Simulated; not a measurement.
## Rock-salt MgS: LO phonon frequency at X by level of theory

No measured value is used here.

```json
[
 {"level (code)": "LDA", "value (cm⁻¹)": "315", "cell (Å³/atom)": "16.87"},
 {"level (code)": "PBE", "value (cm⁻¹)": "292", "cell (Å³/atom)": "17.88"},
 {"level (code)": "PBEsol", "value (cm⁻¹)": "305", "cell (Å³/atom)": "17.39"},
 {"level (code)": "r²SCAN", "value (cm⁻¹)": "306", "cell (Å³/atom)": "17.61"}
]
```

Each level is taken at its own relaxed cell. Cutoffs and k meshes differ between the levels. The program's density-functional and Hartree–Fock values are scalar-relativistic unless marked +SOC, with PAW data made under PBE.

The program is a code for electronic structure.
